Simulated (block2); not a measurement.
# DMRG/STO-6G run of SiO2 (silicon dioxide molecule)

Aim: the energy change on altering one bond length of SiO2 (silicon dioxide molecule) at DMRG/STO-6G, from 2 runs. Input form: a Python script.

The results are computed with block2 0.5.4.

3 further runs of the same task are left out: 2 that didn't finish, 1 set aside as unsound or not needed.

**1. The structure to begin with**

The species is SiO2 (3 atoms), meant as a singlet with charge 0. SMILES: `O=[Si]=O`. Geometry: relaxed at GFN2-xTB.

Bond lengths: O1–Si2 1.491 Å, Si2–O3 1.491 Å. Angles: O1–Si2–O3 179.9°.

**2. The energy at DMRG/STO-6G**

The input, job.py:

```python
import numpy as np
from pyscf import cc, dft, gto, mcscf, mp, scf
from pyblock2._pyscf.ao2mo import integrals as itg
from pyblock2.driver.core import DMRGDriver, SymmetryTypes

mol = gto.M(atom="""
O      0.691230     1.217290     0.513740
Si    -0.000730     0.000440    -0.000160
O     -0.690510    -1.217740    -0.513580
""", basis="sto-6g", spin=0, verbose=3)
print("basis functions               : %d" % (mol.nao))
mf = scf.RHF(mol)
mf.conv_tol = 1e-10
mf.max_cycle = 200
mf.kernel()
if not mf.converged:
    mf = mf.newton().run(mf.mo_coeff, mf.mo_occ)
print(f"reference energy              : {mf.e_tot:.10f}")
ref = mf
pt = mp.MP2(ref, frozen=7).run()
mycc = cc.CCSD(ref, frozen=7)
mycc.max_cycle = 150
mycc.kernel()
print(f"MP2 total energy              : {pt.e_tot:.10f}")
if mycc.converged:
    print(f"CCSD total energy             : {mycc.e_tot:.10f}")
    print("CCSD(T) total energy          : %.10f" % (mycc.e_tot + mycc.ccsd_t()))
    print(f"T1                            : {mycc.get_t1_diagnostic():.4f}")
ks = dft.RKS(mol, xc="tpssh").set(conv_tol=1e-9, verbose=3).run()
if ks.converged:
    print(f"E(TPSSh)                      : {ks.e_tot:.8f}")
ks = dft.RKS(mol, xc="lda,vwn5").set(conv_tol=1e-9, verbose=3).run()
if ks.converged:
    print("E(SVWN5)                      : %.8f" % (ks.e_tot))
ks = dft.RKS(mol, xc="r2scan").set(conv_tol=1e-9, verbose=3).run()
if ks.converged:
    print(f"E(r2SCAN)                     : {ks.e_tot:.8f}")
ks = dft.RKS(mol, xc="m062x").set(conv_tol=1e-9, verbose=3).run()
if ks.converged:
    print("E(M06-2X)                     : %.8f" % (ks.e_tot))
occ_no, mo = mcscf.addons.make_natural_orbitals(cc.CCSD(mf, frozen=7).run())
mf.mo_coeff = mo
ncas, n_elec, spin, ecore, h1e, g2e, orb_sym = itg.get_rhf_integrals(mf, ncore=7, ncas=12, pg_symm=False, g2e_symm=1)
driver = DMRGDriver(scratch="./tmp", symm_type=SymmetryTypes.SU2, stack_mem=1500 << 20, n_threads=1)
idx = driver.orbital_reordering(h1e, g2e, method="fiedler")
print("orbital order:", idx.tolist())
h1e = h1e[np.ix_(idx, idx)]
g2e = g2e[np.ix_(idx, idx, idx, idx)]
orb_sym = np.array(orb_sym)[idx]
driver.initialize_system(n_sites=ncas, n_elec=n_elec, spin=spin, orb_sym=orb_sym)
mpo = driver.get_qc_mpo(h1e=h1e, g2e=g2e, ecore=ecore, iprint=0)
occs = np.array([1.9] * 8 + [0.1] * 4)[idx]
ket = driver.get_random_mps(tag="GS", bond_dim=75, nroots=1, occs=occs)
bond_dims = [75] * 4 + [100] * 3
noises = [0.0001] * 4 + [1e-05] * 3 + [0]
thrds = [1e-08] * 7
e = driver.dmrg(mpo, ket, n_sweeps=13, tol=1e-06, bond_dims=bond_dims, noises=noises, thrds=thrds, iprint=2)
ms, dws, es = driver.get_dmrg_results()
print("max discarded weight          : %.3e" % (dws[-1]))
print("final energy                  : %.10f" % (e))
dm1 = driver.get_1pdm(ket)
print("NOONs                         :", np.round(np.linalg.eigvalsh(dm1)[::-1], 5).tolist())
c_act = mf.mo_coeff[:, 7:19][:, idx]
dm_ao = c_act @ dm1 @ c_act.T + 2 * mf.mo_coeff[:, :7] @ mf.mo_coeff[:, :7].T
print("dipole moment (debye)         :", np.round(scf.hf.dip_moment(mol, dm_ao, verbose=0), 4).tolist())
print(f"max block entropy             : {max(driver.get_bipartite_entanglement(ket)):.4f}")
csf, coef = driver.get_csf_coefficients(ket, cutoff=0.1, iprint=1)
print("leading coefficient squared   : %.4f" % (np.max(np.abs(coef)) ** 2))
ci = mcscf.CASCI(mf, 12, (8, 8))
ci.fix_spin_(ss=0)
ci.fcisolver.conv_tol = 1e-10
ci.fcisolver.max_cycle = 200
ci.kernel()
print("FCI energy                    : %.10f" % (ci.e_tot))
```

Command:

```console
$ python job.py
```

What it wrote:

```text
basis functions               : 19
converged SCF energy = -436.840828530536
reference energy              : -436.8408285305
E(RMP2) = -437.043922521991  E_corr = -0.203093991454407
E(SCS-RMP2) = -437.033832885496  E_corr = -0.19300435495964
E(CCSD) = -437.0299448605359  E_corr = -0.1891163299997593
MP2 total energy              : -437.0439225220
CCSD total energy             : -437.0299448605
CCSD(T) correction = -0.0359872023215485
CCSD(T) total energy          : -437.0659320629
T1                            : 0.0377
converged SCF energy = -438.166617666751
E(TPSSh)                      : -438.16661767
converged SCF energy = -435.860619346877
E(SVWN5)                      : -435.86061935
converged SCF energy = -438.078243620251
E(r2SCAN)                     : -438.07824362
converged SCF energy = -438.020709714602
E(M06-2X)                     : -438.02070971
E(CCSD) = -437.0299448605359  E_corr = -0.1891163299997593
orbital order: [10, 2, 5, 11, 7, 8, 4, 1, 0, 6, 3, 9]
Environment initialization | Nsites =    12 | Center =     0
 INIT-R <-- Site =    9 ..  Bmem =   200 B Rmem =   112 B T = 0.00
 INIT-R <-- Site =    8 ..  Bmem = 3.21 KB Rmem = 1.20 KB T = 0.00
 INIT-R <-- Site =    7 ..  Bmem = 15.7 KB Rmem = 3.63 KB T = 0.00
 INIT-R <-- Site =    6 ..  Bmem = 48.6 KB Rmem = 8.86 KB T = 0.00
 INIT-R <-- Site =    5 ..  Bmem =  117 KB Rmem = 23.8 KB T = 0.00
 INIT-R <-- Site =    4 ..  Bmem =  304 KB Rmem = 43.9 KB T = 0.01
 INIT-R <-- Site =    3 ..  Bmem =  325 KB Rmem = 56.4 KB T = 0.00
 INIT-R <-- Site =    2 ..  Bmem =  404 KB Rmem = 57.9 KB T = 0.00
 INIT-R <-- Site =    1 ..  Bmem =  408 KB Rmem = 50.0 KB T = 0.00
 INIT-R <-- Site =    0 ..  Bmem =  344 KB Rmem = 40.9 KB T = 0.00
Time init sweep =        0.035 | MaxBmem =  404 KB | MaxRmem = 57.9 KB
 | Tread = 0.000 | Twrite = 0.002 | Tfpread = 0.000 | Tfpwrite = 0.001 | data = 287 KB | cpsd = 221 KB | Tasync = 0.000

[... 7 lines left out ...]
 --> Site =    6-   7 .. Mmps =   75 Ndav =   9 E =   -437.0269357157 Error = 6.78e-10 FLOPS = 2.11e+09 Tdav = 0.02 T = 0.16
[... 17 lines left out ...]
 <-- Site =    6-   7 .. Mmps =   75 Ndav =   9 E =   -437.0561201630 Error = 3.65e-07 FLOPS = 3.54e+09 Tdav = 0.10 T = 0.27
[... 17 lines left out ...]
 --> Site =    2-   3 .. Mmps =   35 Ndav =   6 E =   -437.0617737765 Error = 0.00e+00 FLOPS = 1.95e+09 Tdav = 0.01 T = 0.04
[... 17 lines left out ...]
 <-- Site =   10-  11 .. Mmps =    3 Ndav =   1 E =   -437.0633690133 Error = 0.00e+00 FLOPS = 4.58e+08 Tdav = 0.00 T = 0.00
[... 8 lines left out ...]
 <-- Site =    1-   2 .. Mmps =   75 Ndav =   1 E =   -437.0633802111 Error = 1.14e-18 FLOPS = 1.05e+09 Tdav = 0.00 T = 0.02
[... 17 lines left out ...]
 --> Site =    7-   8 .. Mmps =  100 Ndav =   3 E =   -437.0634664692 Error = 2.17e-09 FLOPS = 3.34e+09 Tdav = 0.02 T = 0.09
[... 17 lines left out ...]
 <-- Site =    5-   6 .. Mmps =  100 Ndav =   6 E =   -437.0634798906 Error = 3.32e-06 FLOPS = 3.88e+09 Tdav = 0.26 T = 0.56
[... 17 lines left out ...]
 --> Site =    3-   4 .. Mmps =  100 Ndav =   2 E =   -437.0634703573 Error = 6.16e-09 FLOPS = 3.36e+09 Tdav = 0.01 T = 0.08
[... 17 lines left out ...]
 <-- Site =    9-  10 .. Mmps =   10 Ndav =   1 E =   -437.0634677606 Error = 0.00e+00 FLOPS = 1.24e+09 Tdav = 0.00 T = 0.02
[... 3 lines left out ...]
 <-- Site =    5-   6 .. Mmps =  100 Ndav =   4 E =   -437.0634824080 Error = 2.95e-06 FLOPS = 3.85e+09 Tdav = 0.15 T = 0.42
 <-- Site =    4-   5 .. Mmps =  100 Ndav =   4 E =   -437.0634798958 Error = 1.74e-06 FLOPS = 3.93e+09 Tdav = 0.13 T = 0.24
 <-- Site =    3-   4 .. Mmps =  100 Ndav =   2 E =   -437.0634735015 Error = 7.13e-10 FLOPS = 3.35e+09 Tdav = 0.01 T = 0.09
 <-- Site =    2-   3 .. Mmps =   72 Ndav =   1 E =   -437.0634734987 Error = 4.90e-20 FLOPS = 2.21e+09 Tdav = 0.00 T = 0.05
 <-- Site =    1-   2 .. Mmps =   37 Ndav =   1 E =   -437.0634734987 Error = 1.37e-20 FLOPS = 1.02e+09 Tdav = 0.00 T = 0.02
 <-- Site =    0-   1 .. Mmps =   17 Ndav =   1 E =   -437.0634734987 Error = 1.58e-20 FLOPS = 2.47e+08 Tdav = 0.00 T = 0.01
[... 8 lines left out ...]
max discarded weight          : 2.948e-06
final energy                  : -437.0634824080
NOONs                         : [1.99732, 1.99661, 1.95818, 1.9567, 1.95669, 1.92051, 1.9205, 1.91844, 0.12308, 0.12307, 0.1132, 0.01571]
dipole moment (debye)         : [-0.0022, 0.0013, -0.0005]
max block entropy             : 0.6235
DTRIE T =      0.001
Number of CSF =          4 (cutoff =       0.1)
Sum of weights of included CSF =    0.889232481538958

CSF          0 022020222220  =    0.911643235021651
CSF          1 +2-020222+2-  =    0.147316613094107
CSF          2 0220+-222+2-  =   -0.134978789370852
CSF          3 +2-0+-222220  =    0.134972721335377
leading coefficient squared   : 0.8311
CASCI E = -437.063493088112  E(CI) = -58.0675628336068  S^2 = 0.0000000
FCI energy                    : -437.0634930881
```

Run time: 24 s. Hardware: 1 thread of Arm Neoverse V1, shared host; peak memory 0.3 GiB.

**3. The distorted shape: a single-point energy at DMRG/STO-6G**

The input, job.py:

```python
import numpy as np
from pyscf import cc, dft, gto, mcscf, mp, scf
from pyblock2._pyscf.ao2mo import integrals as itg
from pyblock2.driver.core import DMRGDriver, SymmetryTypes

geom = """
O      0.898801     1.582314     0.667897
Si    -0.000730     0.000440    -0.000160
O     -0.690510    -1.217740    -0.513580
"""
mol = gto.M(
    atom=geom,
    basis="sto-6g",
    spin=0,
    verbose=3,
    max_memory=2000,
)
print("nao                            = %d" % (mol.nao))
mf = scf.RHF(mol)
mf.conv_tol = 1e-10
mf.max_cycle = 200
mf.kernel()
if not mf.converged:
    mf = mf.newton().run(mf.mo_coeff, mf.mo_occ)
print(f"SCF energy                     = {mf.e_tot:.10f}")
ref = mf
pt = mp.MP2(ref, frozen=7).run()
mycc = cc.CCSD(ref, frozen=7)
mycc.max_cycle = 150
mycc.kernel()
print(f"MP2 total energy               = {pt.e_tot:.10f}")
if mycc.converged:
    print(f"E(CCSD)                        = {mycc.e_tot:.10f}")
    print(f"CCSD(T) total energy           = {mycc.e_tot + mycc.ccsd_t():.10f}")
    print(f"T1                             = {mycc.get_t1_diagnostic():.4f}")
ks = dft.RKS(mol, xc="tpssh").set(conv_tol=1e-9, verbose=3).run()
if ks.converged:
    print(f"E(TPSSh)                       = {ks.e_tot:.8f}")
ks = dft.RKS(mol, xc="lda,vwn5").set(conv_tol=1e-9, verbose=3).run()
if ks.converged:
    print(f"E(SVWN5)                       = {ks.e_tot:.8f}")
ks = dft.RKS(mol, xc="r2scan").set(conv_tol=1e-9, verbose=3).run()
if ks.converged:
    print(f"E(r2SCAN)                      = {ks.e_tot:.8f}")
ks = dft.RKS(mol, xc="m062x").set(conv_tol=1e-9, verbose=3).run()
if ks.converged:
    print("E(M06-2X)                      = %.8f" % (ks.e_tot))
ncas, n_elec, spin, ecore, h1e, g2e, orb_sym = itg.get_rhf_integrals(mf, ncore=7, ncas=12, pg_symm=False, g2e_symm=1)
driver = DMRGDriver(scratch="./tmp", symm_type=SymmetryTypes.SU2, stack_mem=1500 << 20, n_threads=1)
idx = driver.orbital_reordering(h1e, g2e, method="fiedler")
print("orbital order:", idx.tolist())
h1e = h1e[np.ix_(idx, idx)]
g2e = g2e[np.ix_(idx, idx, idx, idx)]
orb_sym = np.array(orb_sym)[idx]
driver.initialize_system(n_sites=ncas, n_elec=n_elec, spin=spin, orb_sym=orb_sym)
mpo = driver.get_qc_mpo(h1e=h1e, g2e=g2e, ecore=ecore, iprint=0)
occs = np.array([1.9] * 8 + [0.1] * 4)[idx]
ket = driver.get_random_mps(tag="GS", bond_dim=75, nroots=1, occs=occs)
bond_dims = [75] * 2 + [100] * 2
noises = [0.0001] * 2 + [1e-05] * 2 + [0]
thrds = [1e-08] * 4
e = driver.dmrg(mpo, ket, n_sweeps=10, tol=1e-07, bond_dims=bond_dims, noises=noises, thrds=thrds, iprint=1)
ms, dws, es = driver.get_dmrg_results()
print("DW                             = %.3e" % (dws[-1]))
print(f"E(final)                       = {e:.10f}")
dm1 = driver.get_1pdm(ket)
print("natural occupations            =", np.round(np.linalg.eigvalsh(dm1)[::-1], 5).tolist())
c_act = mf.mo_coeff[:, 7:19][:, idx]
dm_ao = c_act @ dm1 @ c_act.T + 2 * mf.mo_coeff[:, :7] @ mf.mo_coeff[:, :7].T
print("dipole moment (debye)          =", np.round(scf.hf.dip_moment(mol, dm_ao, verbose=0), 4).tolist())
print(f"max block entropy              = {max(driver.get_bipartite_entanglement(ket)):.4f}")
ci = mcscf.CASCI(mf, 12, (8, 8))
ci.fix_spin_(ss=0)
ci.fcisolver.conv_tol = 1e-10
ci.fcisolver.max_cycle = 200
ci.kernel()
print(f"E(FCI)                         = {ci.e_tot:.10f}")
```

Command:

```console
$ python job.py
```

What it wrote:

```text
nao                            = 19
converged SCF energy = -436.808695578052
SCF energy                     = -436.8086955781
E(RMP2) = -436.974831967445  E_corr = -0.166136389393794
E(SCS-RMP2) = -436.97004882126  E_corr = -0.161353243208191
E(CCSD) = -436.9914795373689  E_corr = -0.1827839593173918
MP2 total energy               = -436.9748319674
E(CCSD)                        = -436.9914795374
CCSD(T) correction = -0.0245726284930358
CCSD(T) total energy           = -437.0160521659
T1                             = 0.0580
converged SCF energy = -438.113472471921
E(TPSSh)                       = -438.11347247
converged SCF energy = -435.801532407123
E(SVWN5)                       = -435.80153241
converged SCF energy = -438.020889438858
E(r2SCAN)                      = -438.02088944
converged SCF energy = -437.959137656112
E(M06-2X)                      = -437.95913766
orbital order: [8, 3, 7, 11, 10, 5, 1, 2, 0, 6, 4, 9]

Sweep =    0 | Direction =  forward | Bond dimension =   75 | Noise =  1.00e-04 | Dav threshold =  1.00e-08
Time elapsed =      0.555 | E =    -436.9959710457 | DW = 2.05747e-07

Sweep =    1 | Direction = backward | Bond dimension =   75 | Noise =  1.00e-04 | Dav threshold =  1.00e-08
Time elapsed =      1.995 | E =    -437.0173995749 | DE = -2.14e-02 | DW = 3.01390e-06

Sweep =    2 | Direction =  forward | Bond dimension =  100 | Noise =  1.00e-05 | Dav threshold =  1.00e-08
Time elapsed =      3.978 | E =    -437.0199548401 | DE = -2.56e-03 | DW = 3.25688e-06

Sweep =    3 | Direction = backward | Bond dimension =  100 | Noise =  1.00e-05 | Dav threshold =  1.00e-08
Time elapsed =      5.724 | E =    -437.0200336849 | DE = -7.88e-05 | DW = 4.84395e-06

Sweep =    4 | Direction =  forward | Bond dimension =  100 | Noise =  0.00e+00 | Dav threshold =  1.00e-08
Time elapsed =      7.272 | E =    -437.0200493627 | DE = -1.57e-05 | DW = 4.35096e-06

Sweep =    5 | Direction = backward | Bond dimension =  100 | Noise =  0.00e+00 | Dav threshold =  1.00e-08
Time elapsed =      8.663 | E =    -437.0200679169 | DE = -1.86e-05 | DW = 5.17869e-06

Sweep =    6 | Direction =  forward | Bond dimension =  100 | Noise =  0.00e+00 | Dav threshold =  1.00e-08
Time elapsed =     10.101 | E =    -437.0200679904 | DE = -7.35e-08 | DW = 5.15122e-06

DW                             = 5.151e-06
E(final)                       = -437.0200679904
natural occupations            = [1.9967, 1.99513, 1.95811, 1.93544, 1.93542, 1.90922, 1.9092, 1.86644, 0.16674, 0.15146, 0.15144, 0.0247]
dipole moment (debye)          = [-0.237, -0.4132, -0.1752]
max block entropy              = 0.9793
CASCI E = -437.020090497620  E(CI) = -55.2240462956713  S^2 = 0.0000000
E(FCI)                         = -437.0200904976
```

Run time: 30 s. Hardware: 1 thread of Arm Neoverse V1, shared host; peak memory 0.3 GiB.

**4. What came out**

Level: DMRG/STO-6G, 7 core orbitals frozen.

| quantity | value |
| --- | --- |
| run 1, DMRG/STO-6G: total energy | -437.06348 Eh |
| run 1, DMRG/STO-6G: dipole moment (of the density that the program reports) | 0.00 D |
| run 1, DMRG/STO-6G: T1 diagnostic of the CCSD step | 0.038 |
| distorted shape: total energy | -437.02007 Eh |
| distorted shape: dipole moment (of the density that the program reports) | 0.51 D |
| distorted shape: T1 diagnostic of the CCSD step | 0.058 |
| energy change with the O1–Si2 bond stretched from 1.491 to 1.938 Å | 1.181 eV |

**Reading.** With the O1–Si2 bond stretched from 1.491 to 1.938 Å the energy rises by 1.18 eV (114 kJ/mol). The first shape isn't relaxed at this level, so the change isn't measured from a minimum. The minimal basis adds a large error of its own. The T1 diagnostic (run 1, DMRG/STO-6G) of 0.038 is above the customary mark for such species, so a single reference may not serve. The T1 diagnostic (distorted shape) of 0.058 is above the customary mark for such species, so a single reference may not serve.
